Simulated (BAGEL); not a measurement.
# ROHF/def2-SV(P) (density fitting with svp-jkfit) run of MgCl (SMILES [Mg][Cl])

What is the energy change on altering one bond length of MgCl at ROHF/def2-SV(P) (density fitting with svp-jkfit)? 

Program for the calculation: BAGEL 1.2.2.

7 further runs of the same task are left out: 5 that didn't finish, 2 set aside as unsound or not needed.

### 1 The structure to begin with

MgCl has 2 atoms, charge 0, and is taken as a doublet. As SMILES, `[Mg][Cl]`. The coordinates come from a PBE0-D4/def2-TZVP relaxation.

Bond lengths: Mg1–Cl2 2.210 Å.

### 2 The energy at ROHF/def2-SV(P) (density fitting with svp-jkfit)

Contents of calc.json:

```json
{ "bagel" : [

{
  "title" : "molecule",
  "basis" : "def2-sv_p_.json",
  "df_basis" : "svp-jkfit",
  "angstrom" : true,
  "geometry" : [
    { "atom" : "Mg", "xyz" : [       0.955300,      -0.365300,       0.475300 ] },
    { "atom" : "Cl", "xyz" : [      -0.925900,       0.305200,      -0.471200 ] }
  ]
},

{
  "title" : "rohf",
  "nopen" : 1
},

{
  "title" : "print",
  "file" : "orbitals.molden",
  "orbitals" : true
}

]}
```

The basis set def2-SV(P) is read from a file made from the Basis Set Exchange's data (not shown).

Run with:

```console
BAGEL_NUM_THREADS=1 BAGEL calc.json > calc.out
```

Log:

```text
* using 1 threads per process

  ===============================================================
  ===============================================================

  *** Geometry ***

  { "atom" : "Mg", "xyz" : [      1.805255,     -0.690317,      0.898187 ] },
  { "atom" : "Cl", "xyz" : [     -1.749697,      0.576744,     -0.890439 ] },

  Number of auxiliary basis functions:      240

  Since a DF basis is specified, we compute 2- and 3-index integrals:
    o Being stored without compression. Storage requirement is 0.002 GB

  Number of basis functions:       36
  Number of electrons      :       29

    * METHOD: MOLECULE                             0.02

  *** Open-shell HF ***

  === Nuclear Repulsion ===
    48.8458973309

      * DIIS with orbital gradients will be used.

  === ROHF iteration (def2-sv_p_.json) ===
      0       -658.90965856          0.02436765           0.01
      1       -658.95185308          0.00891919           0.01
      2       -658.95895707          0.00382164           0.01
      3       -658.96037794          0.00123809           0.01
      4       -658.96093740          0.00011798           0.01
      5       -658.96097135          0.00003454           0.01
      6       -658.96097157          0.00001109           0.01
      7       -658.96097159          0.00000400           0.01
      8       -658.96097158          0.00000101           0.01
      9       -658.96097158          0.00000028           0.01
     10       -658.96097158          0.00000006           0.01
     11       -658.96097158          0.00000001           0.01
     12       -658.96097158          0.00000000           0.01
    * SCF iteration converged.

    * S^2 (ROHF) is 0.7500

    * Permanent dipole moment:
           (   -1.110357,     0.395755,    -0.558661) a.u.

    * METHOD: ROHF                                 0.13

    * METHOD: PRINT                                0.00

  ===============================================================
```

Wall time 0.42 s (1 thread of Intel Xeon 6975P-C (Granite Rapids), shared host).

### 3 The distorted shape at the same level

Contents of calc.json:

```json
{ "bagel": [

{
  "title": "molecule",
  "basis": "def2-sv_p_.json",
  "df_basis": "svp-jkfit",
  "angstrom": true,
  "geometry": [
    { "atom": "Mg", "xyz": [       1.143453,      -0.432362,       0.569967 ] },
    { "atom": "Cl", "xyz": [      -0.925900,       0.305200,      -0.471200 ] }
  ]
},

{ "title": "rohf", "nopen": 1 },

{ "title": "print", "file": "orbitals.molden", "orbitals": true }

]}
```

The basis set def2-SV(P) is read from a file made from the Basis Set Exchange's data (not shown).

Run with:

```console
BAGEL_NUM_THREADS=1 BAGEL calc.json > calc.out
```

Log:

```text
* using 1 threads per process

  ===============================================================
  ===============================================================

  *** Geometry ***

  { "atom" : "Mg", "xyz" : [      2.160813,     -0.817046,      1.077082 ] },
  { "atom" : "Cl", "xyz" : [     -1.749697,      0.576744,     -0.890439 ] },

  Number of auxiliary basis functions:      240

  Since a DF basis is specified, we compute 2- and 3-index integrals:
    o Being stored without compression. Storage requirement is 0.002 GB

  Number of basis functions:       36
  Number of electrons      :       29

    * METHOD: MOLECULE                             0.02

  *** Open-shell HF ***

  === Nuclear Repulsion ===
    44.4046486561

      * DIIS with orbital gradients will be used.

  === ROHF iteration (def2-sv_p_.json) ===
      0       -658.89761228          0.02527578           0.01
      1       -658.94403500          0.00963413           0.01
      2       -658.95212064          0.00430772           0.01
      3       -658.95382134          0.00133802           0.01
      4       -658.95448697          0.00013450           0.01
      5       -658.95453303          0.00002980           0.01
      6       -658.95453324          0.00001011           0.01
      7       -658.95453342          0.00000290           0.01
      8       -658.95453330          0.00000096           0.01
      9       -658.95453329          0.00000034           0.01
     10       -658.95453329          0.00000004           0.01
     11       -658.95453329          0.00000001           0.01
    * SCF iteration converged.

    * S^2 (ROHF) is 0.7500

    * Permanent dipole moment:
           (   -1.475677,     0.525963,    -0.742467) a.u.

    * METHOD: ROHF                                 0.12

    * METHOD: PRINT                                0.00

  ===============================================================
```

It took 0.4 s on 1 thread of Intel Xeon 6975P-C (Granite Rapids), shared host.

### 4 Outcome

Level: ROHF/def2-SV(P) (density fitting with svp-jkfit).

| quantity | value |
| --- | --- |
| first shape: total energy | -658.96097 Eh |
| first shape: dipole moment | 3.32 D |
| first shape: ⟨S²⟩ | 0.750 |
| distorted shape: total energy | -658.95453 Eh |
| distorted shape: dipole moment | 4.41 D |
| distorted shape: ⟨S²⟩ | 0.750 |
| energy change with the Mg1–Cl2 bond stretched from 2.210 to 2.431 Å | 0.175 eV |

**Reading.** With the Mg1–Cl2 bond stretched from 2.210 to 2.431 Å the energy rises by 0.18 eV (16.9 kJ/mol). The first shape isn't relaxed at this level, so the change isn't measured from a minimum.
